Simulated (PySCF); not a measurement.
**Solver options tried on PO⁻ (triplet)**

Aim: find out which solver settings change the answer for PO⁻ (triplet).

Program: PySCF 2.14.0. Level of theory: method and basis as typed in the scripts. These are calculated values, not measurements.

### Step 1. The system as given

PO⁻ (triplet): 2 atoms, charge -1, spin multiplicity 3.

Bond lengths: P1–O2 1.765 Å.

### Step 2. The run that the others are compared with

Input file input.py:

```python
from pyscf import gto, scf, mp

mol = gto.M(
    atom='P 0 0 0; O 0 0 1.765',
    basis='jorge-dzp',
    charge=-1,
    spin=2,
    verbose=3,
)
mf = scf.UHF(mol)
mf = mf.density_fit(auxbasis='def2-universal-jkfit')
mf.kernel()
mp.MP2(mf, frozen=6).kernel()
mf.dip_moment()
print('orbital energies (hartree):', [e[max(0, n-3):n+3].round(4) for e, n in zip(mf.mo_energy, mol.nelec)])
```

The run is started by

```sh
> OMP_NUM_THREADS=1 python input.py
```

Its log is not repeated here.

Base result: E(SCF) = -415.563208 Eh, E(MP2) − E(SCF) = -0.29243 Eh, ⟨S²⟩ = 2.038.

The bond length is a typed value, not an optimised one. The dipole of an ion depends on the origin. The triplet is typed in the script; nothing here shows that it is the ground state.

### Step 3. Second-order solver on

Edit 1 changes second-order solver: off → on.

input.py, as its differences from that of step 2:

```diff
@@ -11,2 +11,3 @@
 mf = mf.density_fit(auxbasis='def2-universal-jkfit')
+mf = mf.newton()
 mf.kernel()
```

The run is started by

```sh
> OMP_NUM_THREADS=1 python input.py
```

Standard output:

```text
WARN: HOMO -0.125042755790214 >= LUMO -0.12504275579022

converged SCF energy = -415.563207713744  <S^2> = 2.0379703  2S+1 = 3.0252076
E(DFUMP2) = -415.855641930857  E_corr = -0.292434217113026
E(SCS-DFUMP2) = -415.841111393124  E_corr = -0.277903679379969

WARN: System has nonzero charge -1; the dipole moment is origin-dependent.
Location of origin: [0. 0. 0.]

Dipole moment(X, Y, Z, Debye):  0.00000, -0.00000, -5.53369
orbital energies (hartree): [array([-0.215 , -0.0853, -0.0853,  0.397 ,  0.6762,  0.7615]), array([-0.1677, -0.1212, -0.1212,  0.3161,  0.3161,  0.4352])]
```

Wall time 1.1 s (1 thread of Intel Xeon Platinum 8375C at 2.90GHz, shared host).

Result: E(SCF) = -415.563208 Eh (no change), E(MP2) − E(SCF) = -0.29243 Eh, ⟨S²⟩ = 2.038.

### Step 4. Point-group symmetry on

Edit 2 changes point-group symmetry: off → on.

input.py, as its differences from that of step 2:

```diff
@@ -7,2 +7,3 @@
     spin=2,
+    symmetry=True,
     verbose=3,
```

The run is started by

```sh
> OMP_NUM_THREADS=1 python input.py
```

Standard output:

```text
converged SCF energy = -415.563207713736  <S^2> = 2.0379655  2S+1 = 3.0252045
E(DFUMP2) = -415.855642098572  E_corr = -0.292434384836011
E(SCS-DFUMP2) = -415.841111708433  E_corr = -0.277903994697688

WARN: System has nonzero charge -1; the dipole moment is origin-dependent.
Location of origin: [0. 0. 0.]

Dipole moment(X, Y, Z, Debye):  0.00000,  0.00000, -5.53371
orbital energies (hartree): [array([-0.215 , -0.0853, -0.0853,  0.397 ,  0.6762,  0.7615]), array([-0.1677, -0.1212, -0.1212,  0.3161,  0.3161,  0.4352])]
```

It took 0.84 s on 1 thread of Intel Xeon Platinum 8375C at 2.90GHz, shared host.

Outcome: E(SCF) = -415.563208 Eh (no change), E(MP2) − E(SCF) = -0.29243 Eh, ⟨S²⟩ = 2.038.

### Step 5. DIIS space 4

Edit 3 changes DIIS space: default → 4.

input.py, as its differences from that of step 2:

```diff
@@ -11,2 +11,3 @@
 mf = mf.density_fit(auxbasis='def2-universal-jkfit')
+mf.diis_space = 4
 mf.kernel()
```

The run is started by

```sh
> OMP_NUM_THREADS=1 python input.py
```

Standard output:

```text
WARN: HOMO -0.125042755790214 >= LUMO -0.12504275579022

converged SCF energy = -415.563207713609  <S^2> = 2.0379777  2S+1 = 3.0252125
E(DFUMP2) = -415.855642391921  E_corr = -0.292434678312157
E(SCS-DFUMP2) = -415.841111432241  E_corr = -0.277903718631541

WARN: System has nonzero charge -1; the dipole moment is origin-dependent.
Location of origin: [0. 0. 0.]

Dipole moment(X, Y, Z, Debye):  0.00000,  0.00000, -5.53360
orbital energies (hartree): [array([-0.215 , -0.0853, -0.0853,  0.397 ,  0.6762,  0.7615]), array([-0.1677, -0.1212, -0.1212,  0.3161,  0.3161,  0.4352])]
```

Wall time 0.92 s (1 thread of Intel Xeon Platinum 8375C at 2.90GHz, shared host).

Result: E(SCF) = -415.563208 Eh (no change), E(MP2) − E(SCF) = -0.29243 Eh, ⟨S²⟩ = 2.038.

### Step 6. All runs together

| run | E(SCF) (hartree) | from base (eV) | gap, α spin (eV) | after the SCF |
| --- | --- | --- | --- | --- |
| base | -415.563208 | 0 | 13.12 | MP2 correlation -7.958 eV, core frozen |
| second-order solver on | -415.563208 | 0.0000 | 13.12 | MP2 correlation -7.958 eV, core frozen |
| point-group symmetry on | -415.563208 | 0.0000 | 13.12 | MP2 correlation -7.958 eV, core frozen |
| DIIS space 4 | -415.563208 | 0.0000 | 13.12 | MP2 correlation -7.958 eV, core frozen |

Wall time on 1 thread of Intel Xeon Platinum 8375C at 2.90GHz, shared host, start-up included: base 0.83 s; second-order solver on 1.1 s; point-group symmetry on 0.84 s; DIIS space 4 0.92 s.

What this shows: With second-order solver on or point-group symmetry on or DIIS space 4 the SCF ends at the base energy.
